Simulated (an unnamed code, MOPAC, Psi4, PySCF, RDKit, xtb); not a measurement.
Dimer: CH4O (SMILES CO) (first 6 atoms) with CH5N (SMILES CN); geometry from B3LYP-D3(BJ)/def2-TZVP, rigid monomers moved along the line of their centres of mass till H6···N8 is 2.64 Å.
(charge 0, multiplicity 1):
```xyz
13

C      0.73666     0.27661     0.26200
O      0.50166    -0.91356     0.98112
H     -0.19379     0.76658    -0.05503
H      1.30309     0.02065    -0.63455
H      1.32656     1.00479     0.83584
H      0.00762    -0.68724     1.79613
C      0.39442     0.10561     5.02848
N     -0.81802    -0.17251     4.25024
H      0.90080     0.97118     4.60095
H      1.07276    -0.74301     4.94317
H      0.21309     0.30198     6.09104
H     -1.45943     0.61094     4.28256
H     -1.31099    -0.97589     4.62221
```

| level | interaction energy (kcal/mol) | cost |
|---|---|---|
| MMFF94 | -3.37 | - |
| GFN-FF | -4.95 | - |
| PM3 | -1.29 | - |
| PM6 | -2.80 | - |
| GFN1-xTB | -2.75 | - |
| HF/3-21G (no counterpoise) | -6.56 | - |
| PBE/def2-TZVPPD | -4.38 | ×1 |
| B3LYP/6-31G* | -4.53 | - |
| PBE0-D3(BJ)/def2-TZVPPD | -4.82 | ×1 |
| wB97M-V/def2-TZVPPD | -4.57 | ×3 |
| MP2/aug-cc-pVDZ | -4.44 | - |
| SCS-MP2/aug-cc-pVDZ | -4.16 | - |
| CCSD(T)/aug-cc-pVDZ | -4.44 | ×10 |
| SAPT0/jun-cc-pV(D+d)Z | -4.58 | - |

The rows run from -6.56 (HF/3-21G (no counterpoise)) to -1.29 kcal/mol (PM3).

Counterpoise-corrected where a basis set is named; no monomer relaxation. Rows marked so take none.

Cores are frozen in the correlated methods. Rows in 3-21G, 6-31G* carry no dispersion term and start afresh at each structure (6-31G* with six Cartesian d functions). The state that PM3, PM6 reach isn't checked.

Codes used: unnamed code; MOPAC for PM3, PM6 (differences of heats of formation); Psi4 for SAPT; PySCF for 3-21G rows, 6-31G* rows, the dispersion terms; RDKit for the force fields; xtb for the GFN methods. Values without a source in brackets are computed.

Costs are rough ratios of core time to PBE/def2-TZVPPD (about 17 s over the structures, on one shared machine); a dash marks a level with no comparable run of its own.
